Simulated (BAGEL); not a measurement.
**[BF2]+ (SMILES F[B+]F) at HF/STO-3G (density fitting with cc-pvqz-jkfit)**

Aim: the vertical singlet–triplet gap of [BF2]+ at HF/STO-3G (density fitting with cc-pvqz-jkfit), from 2 runs. 

The results are computed with BAGEL 1.2.2.

4 further runs of the same task are left out: 2 that didn't finish, 2 set aside as unsound or not needed.

## 1. The molecule

The species is [BF2]+ (3 atoms), meant as a singlet with charge +1. SMILES: `F[B+]F`. Geometry: relaxed at PBE0-D4/def2-TZVP.

Bond lengths: F1–B2 1.226 Å, B2–F3 1.226 Å. Angles: F1–B2–F3 180.0°.

## 2. A single-point energy at HF/STO-3G (density fitting with cc-pvqz-jkfit)

input.json

```json
{ "bagel" : [

{
  "title" : "molecule",
  "basis" : "sto-3g",
  "df_basis" : "cc-pvqz-jkfit",
  "angstrom" : true,
  "geometry" : [
    { "atom" : "F", "xyz" : [    0.329710,    1.140520,    0.307700 ] },
    { "atom" : "B", "xyz" : [    0.000000,    0.000000,    0.000000 ] },
    { "atom" : "F", "xyz" : [   -0.329720,   -1.140520,   -0.307700 ] }
  ]
},
{
  "title" : "hf",
  "charge" : 1
},
{
  "title" : "print",
  "file" : "orbitals.molden",
  "orbitals" : true
}

]}
```

Command:

```console
$ BAGEL_NUM_THREADS=1 BAGEL input.json > input.out
```

The log of the run:

```text
* using 1 threads per process

  ===============================================================
  ===============================================================

  *** Geometry ***

  { "atom" : "F", "xyz" : [      0.623062,      2.155270,      0.581469 ] },
  { "atom" : "B", "xyz" : [      0.000000,      0.000000,      0.000000 ] },
  { "atom" : "F", "xyz" : [     -0.623080,     -2.155270,     -0.581469 ] },

  Number of auxiliary basis functions:      318

  Since a DF basis is specified, we compute 2- and 3-index integrals:
    o Being stored without compression. Storage requirement is 0.001 GB

  Number of basis functions:       15
  Number of electrons      :       23

    * METHOD: MOLECULE                             0.06

  *** RHF ***

  === Nuclear Repulsion ===
    56.3069692871

      * DIIS with orbital gradients will be used.

  === RHF iteration (sto-3g) ===
      0       -220.19243273          0.03557139           0.00
      1       -220.26597377          0.01212984           0.00
      2       -220.27285604          0.00158400           0.00
      3       -220.27304705          0.00020355           0.00
      4       -220.27305300          0.00005044           0.00
      5       -220.27305330          0.00000094           0.00
      6       -220.27305330          0.00000010           0.00
      7       -220.27305330          0.00000001           0.00
      8       -220.27305330          0.00000000           0.00
    * SCF iteration converged.

    * Permanent dipole moment:
           (   -0.000010,    -0.000001,    -0.000000) a.u.

    * METHOD: HF                                   0.05

    * METHOD: PRINT                                0.00

  ===============================================================
```

Run time: 0.29 s. Hardware: 1 thread of Arm Neoverse V2, shared host.

## 3. The triplet, same level

calc.json

```json
{ "bagel": [

{
  "title": "molecule",
  "basis": "sto-3g",
  "df_basis": "cc-pvqz-jkfit",
  "angstrom": "true",
  "geometry": [
    { "atom": "F", "xyz": [    0.329710,    1.140520,    0.307700 ] },
    { "atom": "B", "xyz": [    0.000000,    0.000000,    0.000000 ] },
    { "atom": "F", "xyz": [   -0.329720,   -1.140520,   -0.307700 ] }
  ]
},
{
  "title": "uhf",
  "charge": 1,
  "nopen": 2
},
{
  "title": "print",
  "file": "orbitals.molden",
  "orbitals": "true"
}

]}
```

Command:

```console
$ BAGEL_NUM_THREADS=1 BAGEL calc.json > calc.out
```

The log of the run:

```text
* using 1 threads per process

  ===============================================================
  ===============================================================

  *** Geometry ***

  { "atom" : "F", "xyz" : [      0.623062,      2.155270,      0.581469 ] },
  { "atom" : "B", "xyz" : [      0.000000,      0.000000,      0.000000 ] },
  { "atom" : "F", "xyz" : [     -0.623080,     -2.155270,     -0.581469 ] },

  Number of auxiliary basis functions:      318

  Since a DF basis is specified, we compute 2- and 3-index integrals:
    o Being stored without compression. Storage requirement is 0.001 GB

  Number of basis functions:       15
  Number of electrons      :       23

    * METHOD: MOLECULE                             0.05

  *** Open-shell HF ***

  === Nuclear Repulsion ===
    56.3069692871

      * DIIS with orbital gradients will be used.

  === UHF iteration (sto-3g) ===
      0       -219.76908473          0.03814889           0.01
      1       -219.81676495          0.00998756           0.01
      2       -219.82433270          0.00435518           0.01
      3       -219.82692526          0.00197256           0.01
      4       -219.82765626          0.00045012           0.01
      5       -219.82770119          0.00006139           0.01
      6       -219.82770203          0.00001237           0.01
      7       -219.82770206          0.00000810           0.01
      8       -219.82770208          0.00000949           0.01
      9       -219.82770204          0.00000381           0.01
     10       -219.82770204          0.00000139           0.01
     11       -219.82770204          0.00000075           0.01
     12       -219.82770204          0.00000069           0.01
     13       -219.82770204          0.00000073           0.01
     14       -219.82770204          0.00000044           0.01
     15       -219.82770204          0.00000041           0.01
     16       -219.82770204          0.00000034           0.01
     17       -219.82770204          0.00000036           0.01
     18       -219.82770204          0.00000036           0.01
     19       -219.82770204          0.00000014           0.01
     20       -219.82770204          0.00000004           0.01
     21       -219.82770204          0.00000002           0.01
     22       -219.82770204          0.00000002           0.01
     23       -219.82770204          0.00000002           0.01
     24       -219.82770204          0.00000002           0.01
     25       -219.82770204          0.00000001           0.01
     26       -219.82770204          0.00000001           0.01
     27       -219.82770204          0.00000001           0.01
    * SCF iteration converged.

    * S^2 (UHF) is 2.1225

    * Permanent dipole moment:
           (   -0.000038,    -0.000040,    -0.000011) a.u.

    * METHOD: UHF                                  0.17

    * METHOD: PRINT                                0.00

  ===============================================================
```

Run time: 0.38 s. Hardware: 1 thread of Arm Neoverse V2, shared host.

## 4. Results

Level: HF/STO-3G (density fitting with cc-pvqz-jkfit).

```
                                        quantity          value
                           singlet: total energy  -220.27305 Eh
                            singlet: HOMO energy      -24.91 eV
                            singlet: LUMO energy       -1.71 eV
                          singlet: HOMO–LUMO gap       23.19 eV
                           triplet: total energy  -219.82770 Eh
                                   triplet: ⟨S²⟩          2.123
vertical energy of the triplet above the singlet      12.119 eV
```

At this shape the triplet lies 12.12 eV (1169 kJ/mol) above the singlet. In a minimal basis such a difference can be off by several eV, whatever the method. ⟨S²⟩ (triplet) is 2.12 where a pure triplet has 2.00: the reference is spin-contaminated.
